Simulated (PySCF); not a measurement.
Compound: C₅H₁₁N.
Geometry (GFN2-xTB, Å), atoms numbered from 1 in this order:
```xyz
17
C5H11N angstrom
C      3.0211    0.0514    0.1342
C      1.6070    0.5281    0.1293
C      0.5633   -0.2126   -0.2027
C     -0.8543    0.2584   -0.1981
C     -1.7069   -0.5462    0.8035
N     -3.1033   -0.1594    0.8608
H      3.0832   -0.9905   -0.1696
H      3.6233    0.6528   -0.5464
H      3.4496    0.1526    1.1309
H      1.4655    1.5629    0.4161
H      0.7050   -1.2476   -0.4881
H     -0.8960    1.3198    0.0602
H     -1.2840    0.1335   -1.1981
H     -1.6694   -1.6068    0.5396
H     -1.2887   -0.4313    1.8073
H     -3.1868    0.8179    1.1219
H     -3.5355   -0.2711   -0.0510
```

The closed-shell SCF was solved with PySCF and density fitting under several settings on one GFN2-xTB geometry (grid level 2 and gas phase unless stated).

```csv
settings,basis functions,SCF cycles,E (Eh),HOMO (eV),LUMO (eV),dipole (D)
PBE0/pcSseg-1,157,13,-251.5411,-6.50,0.70,1.36
PBE0/def2-SVPD,208,13,-251.4098,-6.60,0.58,1.34
```

Q: Estimate the rows for these settings: (1) KT2/pcSseg-1; (2) LDA/pcSseg-1, grid level 1, energy threshold 1e-07 Eh.

A: 
| settings | basis functions | SCF cycles | E (Eh) | HOMO (eV) | LUMO (eV) | dipole (D) |
| --- | --- | --- | --- | --- | --- | --- |
| KT2/pcSseg-1 | 157 | 15 | -256.1764 | -5.22 | -0.33 | 1.23 |
| LDA/pcSseg-1, grid level 1, energy threshold 1e-07 Eh | 157 | 8 | -249.5380 | -5.20 | -0.56 | 1.34 |

Q: Over all rows, what range does the HOMO–LUMO gap span?

A: From 4.64 eV (LDA/pcSseg-1, grid level 1, energy threshold 1e-07 Eh) to 7.20 eV (PBE0/pcSseg-1). The functional of the narrowest has no exact exchange, that of the widest 25 % exact exchange.

Q: And the dipole moment?

A: From 1.23 D (KT2/pcSseg-1) to 1.36 D (PBE0/pcSseg-1); the largest is 1.11 times the smallest, and the median is 1.34 D.

Q: Compare two rows with the functional PBE0: PBE0/pcSseg-1 and PBE0/def2-SVPD. Which energy is lower, and by how much?

A: PBE0/pcSseg-1 (157 functions) lies 0.1313 Eh or 82 kcal/mol below PBE0/def2-SVPD (208 functions). The smaller set gives the lower energy; the two sets aren't nested, so the variational bound doesn't order them by size.

Cycle counts include a coarse-grid stage where the run had one. KT2 was designed for NMR shieldings or shifts; total energies of different functionals aren't comparable.

One conformer stands for the species.

Wall-clock times with 17 atoms in the input: LDA/pcSseg-1 NMR shielding, 36 s; PBE0/pcSseg-1 NMR shielding, 54 s; TDDFT PBE0/def2-SVPD, 75 s; KT2/pcSseg-1 NMR shielding, 85 s. They ran on one thread (processor not recorded). The times give a sense of scale, and aren't a controlled comparison.
